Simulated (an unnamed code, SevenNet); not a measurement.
**How the equilibrium volume per atom of 2H MoTe2 moves with the method**

No measured value is used here.

```json
[
 {"level (code)": "SevenNet-l3i5 (SevenNet)", "value (Å³/atom)": "?"},
 {"level (code)": "LDA (unnamed code)", "value (Å³/atom)": "?"},
 {"level (code)": "PBE (unnamed code)", "value (Å³/atom)": "28.02"},
 {"level (code)": "PBE-D3(BJ) (unnamed code)", "value (Å³/atom)": "24.17"},
 {"level (code)": "rVV10 (unnamed code)", "value (Å³/atom)": "26.58"},
 {"level (code)": "r²SCAN+rVV10 (unnamed code)", "value (Å³/atom)": "25.67"},
 {"level (code)": "HSE06 (unnamed code)", "value (Å³/atom)": "26.99"}
]
```

Problem. Some entries are withheld; supply them.

Solution. 
- SevenNet-l3i5 (SevenNet), value (Å³/atom): 27.86
- LDA (unnamed code), value (Å³/atom): 23.97

LDA, PBE, HSE06: the cell comes from a level without a dispersion term, which matters for the spacing of layers, chains or molecules. PBE-D3(BJ): an interatomic distance lies near a switch of the dispersion term, which can move the cell. Cutoffs and k meshes differ between the levels. The unnamed code's density-functional and Hartree–Fock values are scalar-relativistic unless marked +SOC, with PAW data made under PBE.

Machine-learned potentials (SevenNet-l3i5) are trained on DFT data, which may include these solids.
